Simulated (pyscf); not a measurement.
# Four-centre exchange: HO–Ta(F)(F)(F)–F (SMILES [OH][Ta]([F])([F])([F])[F]) + H₂ (SMILES [H][H]) → HO–TaH(F)(F)–F (SMILES [OH][TaH]([F])([F])[F]) + HF (SMILES F)

Gas phase, singlet surface, charge 0. Bonds broken: Ta2–F3, H8–H9. Bonds formed: Ta2–H8, F3–H9. Single points on ωB97X-D3(BJ)/def2-SVP structures (PySCF, gas phase).

Transition state (Å):

```xyz
9

O      0.6404     0.1822     0.4764
Ta    -1.1607     0.2701    -0.0189
F     -0.9235    -1.5983    -1.1158
F     -2.7035     0.4932    -1.0771
F     -1.9034    -0.8707     1.2535
F     -1.3688     2.0074     0.6237
H      1.5942     0.1840     0.3762
H     -0.3960     0.3251    -1.7757
H     -0.5674    -0.7500    -1.7304
```

One imaginary mode, 676i cm⁻¹; descent along it reached the two sides named, in the forms told below.

```tsv
bond	change	reactant side (Å)	saddle	product side
Ta2–F3	breaks	1.880	2.180	2.394
H8–H9	breaks	0.761	1.090	1.797
Ta2–H8	forms	2.7	1.917	1.790
F3–H9	forms	2.411	1.106	0.940
```

Electronic energies relative to the separated reactants (eV):

```json
[
 {"level": "ωB97X-D3(BJ)/def2-TZVP", "barrier": "1.44", "reaction energy": "+1.57", "reverse barrier": "-0.13"},
 {"level": "PBE/def2-TZVP", "barrier": "1.33", "reaction energy": "+1.57", "reverse barrier": "-0.24"},
 {"level": "r²SCAN/def2-TZVP", "barrier": "1.38", "reaction energy": "+1.70", "reverse barrier": "-0.31"},
 {"level": "B3LYP-D3(BJ)/def2-TZVP", "barrier": "1.48", "reaction energy": "+1.57", "reverse barrier": "-0.09"},
 {"level": "PBE0-D3(BJ)/def2-TZVP", "barrier": "1.35", "reaction energy": "+1.49", "reverse barrier": "-0.14"},
 {"level": "M06-2X/def2-TZVP", "barrier": "1.46", "reaction energy": "+1.51", "reverse barrier": "-0.05"},
 {"level": "ωB97M-D3(BJ)/def2-TZVP", "barrier": "1.45", "reaction energy": "+1.52", "reverse barrier": "-0.06"},
 {"level": "HF/def2-TZVP", "barrier": "1.98", "reaction energy": "+1.44", "reverse barrier": "0.53"}
]
```

With ωB97M-D3(BJ)/def2-TZVP energies and thermal terms (ideal gas, 1 atm, RRHO with modes under 100 cm⁻¹ raised to 100, one conformer, R ln 2 for chiral ones without a mode under 150 cm⁻¹), in eV:

```
T (K)   ΔH‡   ΔG‡     ΔH     ΔG
-----  ----  ----  -----  -----
298    1.52  1.88  +1.62  +1.53
600    1.46  2.27  +1.59  +1.45
900    1.45  2.68  +1.57  +1.38
1200   1.45  3.09  +1.55  +1.32
```

On the product side the descent ends in an adduct with a F–Ta contact, 0.27 eV under the separated species and 0.13 eV under the saddle at ωB97X-D3(BJ)/def2-TZVP. At ωB97X-D3(BJ)/def2-TZVP, PBE, B3LYP-D3(BJ), PBE0-D3(BJ), M06-2X, ωB97M-D3(BJ) the saddle lies under the separated products, which points to a path from their complex (located at ωB97X-D3(BJ) alone), and parting the products costs more than the saddle. At r²SCAN the saddle also lies under the separated products, by 0.31 eV; without the complex's energy at that level, whether a barrier remains on the way back from it is open. What is counted as broken (F–Ta) persists as a longer contact in the product adduct; parting that adduct is a step of its own. At the saddle there is also a short H–Ta contact that neither side keeps. This is the saddle that the search found; another between the same sides may lie lower. Elements past Kr carry the def2 core potentials, without spin-orbit coupling.
